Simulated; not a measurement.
Results of LDA (PAW) for rock-salt EuSe.

Numerical settings: plane-wave cutoff 520 eV, 16×16×16 k mesh, Fermi–Dirac smearing 0.05 eV, spin-polarised with parallel moments, scalar-relativistic PAW data made under PBE.

Cell (measured lattice):

```
CELL_PARAMETERS angstrom
      0.00000     3.09550     3.09550
      3.09550     0.00000     3.09550
      3.09550     3.09550     0.00000
ATOMIC_POSITIONS crystal
  Eu 0.00000 0.00000 0.00000
  Se 0.50000 0.50000 0.50000
```
Starting moments (μB, in the order of the record's atoms Eu Se): 7.0 0.0.

Estimate the magnetic moment (largest site, within a sphere) that the calculation returns.


magnetic moment (largest site, within a sphere): 6.79 μB

The run finds no gap.

Note: the magnetic order was assumed, not searched for or taken from measurement; the 4f shell is treated without U or exact exchange, so its levels and filling can be wrong; cell and atoms aren't relaxed at this level (pressure -6.0 GPa).

Moments are spin moments.

Spin–orbit coupling is not included.

The result took very roughly 30 core-seconds.
